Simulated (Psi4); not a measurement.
**C2H3B (BH2(CCH)): wB97X-D/cc-pVTZ (sweep point 4)**

Aim: the vertical ionisation energy of C2H3B (BH2(CCH)) at wB97X-D/cc-pVTZ (sweep point 4), from 2 runs. 

The calculation is run with Psi4 1.11.

4 further runs of the same task are left out: 4 set aside as unsound or not needed.

### 1 Starting point

C2H3B: 6 atoms, total charge 0, spin state singlet. SMILES: `[H]B([H])C#C`. Geometry: relaxed at GFN2-xTB.

Bond lengths: B1–C4 1.497 Å, C4–C5 1.207 Å, B1–H2 1.170 Å, B1–H3 1.170 Å, C5–H6 1.052 Å. Angles: B1–C4–C5 179.9°, H2–B1–C4 119.5°, H3–B1–C4 119.5°, C4–C5–H6 179.8°, H2–B1–H3 121.0°.

### 2 The energy at wB97X-D/cc-pVTZ (sweep point 4)

Input file calc.in:

```
memory 1.6 GB

molecule {
  0 1
  B      0.568000     0.981560     0.005360
  H      1.733690     0.971960     0.100340
  H     -0.021130     1.988210    -0.085920
  C     -0.181700    -0.313780    -0.000530
  C     -0.784880    -1.359230    -0.006870
  H     -1.313990    -2.268710    -0.012390
  symmetry c1
}

set {
  basis                cc-pVTZ
  puream               true
  scf_type             pk
  dft_radial_points    50
  dft_spherical_points 194
}

energy('wb97x-d')
```

Command:

```console
$ psi4 calc.in calc.out -n 1
```

calc.out:

```text
[...]
  Running in c1 symmetry.
[...]
  Nuclear repulsion =   47.010411207859988
[...]
  Multiplicity = 1
[...]
  Nalpha       = 10
  Nbeta        = 10
[...]
    Number of basis functions: 132
[...]
   @RKS iter   1:  -102.66247394509062   -9.31359e-01   3.60423e-03 DIIS/ADIIS
[...]
   @RKS iter   7:  -102.77362743766183   -7.28603e-07   7.70607e-07 DIIS
[...]
    Orbital Energies [Eh]
    ---------------------
    Doubly Occupied:
       1A    -10.306772     2A    -10.284790     3A     -6.872960
       4A     -0.862344     5A     -0.680317     6A     -0.613977
       7A     -0.489390     8A     -0.467135     9A     -0.394893
      10A     -0.365282
[...]
  @RKS Final Energy:  -102.77362743766183
   => Energetics <=
    Nuclear Repulsion Energy =             47.0104112078599883
    One-Electron Energy =                -229.5289357480570516
    Two-Electron Energy =                  90.6022017497366505
    DFT Exchange-Correlation Energy =     -10.8564588535512581
    Empirical Dispersion Energy =          -0.0008457936501509
    VV10 Nonlocal Energy =                  0.0000000000000000
    Total Energy =                       -102.7736274376618297
[...]
 Multipole Moments:
 ------------------------------------------------------------------------------------
     Multipole            Electronic (a.u.)      Nuclear  (a.u.)        Total (a.u.)
 ------------------------------------------------------------------------------------
 L = 1.  Multiply by 2.5417464519 to convert [e a0] to [Debye]
 Dipole X            :         -0.2501928            0.0735954           -0.1765974
 Dipole Y            :         -0.4344606            0.1311336           -0.3033271
 Dipole Z            :         -0.0000132           -0.0018526           -0.0018658
 Magnitude           :                                                    0.3509949
[...]
```

Wall time 22 s (1 thread of Intel Xeon Platinum 8488C (Sapphire Rapids), shared host); peak memory 1.2 GiB.

### 3 The doublet cation at the same level

Input file calc.dat:

```
memory 1600 MB

molecule molecule1 {
  1 2
  B      0.568000     0.981560     0.005360
  H      1.733690     0.971960     0.100340
  H     -0.021130     1.988210    -0.085920
  C     -0.181700    -0.313780    -0.000530
  C     -0.784880    -1.359230    -0.006870
  H     -1.313990    -2.268710    -0.012390
  symmetry c1
}

set {
  basis                cc-pVTZ
  reference            uks
  puream               true
  scf_type             pk
  dft_radial_points    50
  dft_spherical_points 194
  maxiter              150
}

result, w = energy("wb97x-d", return_wfn=True)
print_variables()
```

Command:

```console
$ psi4 -i calc.dat -o calc.out -n 1
```

calc.out:

```text
[...]
  Running in c1 symmetry.
[...]
  Nuclear repulsion =   47.010411207859988
[...]
  Multiplicity = 2
[...]
  Nalpha       = 10
  Nbeta        = 9
[...]
    Number of basis functions: 132
[...]
   @UKS iter   1:  -102.31669421783940   -5.85579e-01   2.64431e-03 DIIS/ADIIS
[...]
   @UKS iter  10:  -102.38617226545392   -2.59010e-08   2.61988e-07 DIIS
[...]
   @S^2 Observed:                7.559872859E-01
[...]
    Orbital Energies [Eh]
    ---------------------
    Alpha Occupied:
       1A    -10.643543     2A    -10.613819     3A     -7.131259
       4A     -1.198874     5A     -0.961014     6A     -0.898061
       7A     -0.749319     8A     -0.748326     9A     -0.698169
      10A     -0.670106
    Alpha Virtual:
      11A     -0.265665    12A     -0.192697    13A     -0.098138
      14A     -0.052331    15A     -0.032917    16A      0.017929
      17A      0.027966    18A      0.044210    19A      0.080493
      20A      0.088267    21A      0.093658    22A      0.118099
      23A      0.171840    24A      0.210678    25A      0.214541
[...]
  @UKS Final Energy:  -102.38617226545392
   => Energetics <=
    Nuclear Repulsion Energy =             47.0104112078599883
    One-Electron Energy =                -223.7153181364882926
    Two-Electron Energy =                  85.0122011282231256
    DFT Exchange-Correlation Energy =     -10.6926206713985863
    Empirical Dispersion Energy =          -0.0008457936501509
    VV10 Nonlocal Energy =                  0.0000000000000000
    Total Energy =                       -102.3861722654539221
[...]
 Multipole Moments:
 ------------------------------------------------------------------------------------
     Multipole            Electronic (a.u.)      Nuclear  (a.u.)        Total (a.u.)
 ------------------------------------------------------------------------------------
 L = 1.  Multiply by 2.5417464519 to convert [e a0] to [Debye]
 Dipole X            :         -0.3041821            0.0735954           -0.2305867
 Dipole Y            :         -0.5288980            0.1311336           -0.3977645
 Dipole Z            :         -0.0007114           -0.0018526           -0.0025640
 Magnitude           :                                                    0.4597753
[...]
```

It took 33 s on 1 thread of Intel Xeon Platinum 8488C (Sapphire Rapids), shared host; peak memory 1.2 GiB.

### 4 Outcome

At wB97X-D/cc-pVTZ (sweep point 4):

| quantity | value |
| --- | --- |
| singlet C2H3B: total energy | -102.77363 Eh |
| singlet C2H3B: dipole moment | 0.89 D |
| singlet C2H3B: HOMO energy | -9.94 eV |
| singlet C2H3B: LUMO energy | -0.47 eV |
| singlet C2H3B: HOMO–LUMO gap | 9.47 eV |
| singlet C2H3B: dispersion energy | -2.22 kJ/mol |
| doublet cation: total energy | -102.38617 Eh |
| doublet cation: HOMO energy (highest over α and β) | -18.23 eV |
| doublet cation: LUMO energy (lowest over α and β) | -11.14 eV |
| doublet cation: dispersion energy | -2.22 kJ/mol |
| doublet cation: ⟨S²⟩ | 0.756 |
| vertical ionisation energy (to the doublet cation) | 10.543 eV |

In words: Removing an electron at fixed nuclei costs 10.54 eV (1017 kJ/mol). −ε(HOMO) before ionisation, 9.94 eV, is 0.60 eV below this ionisation energy.
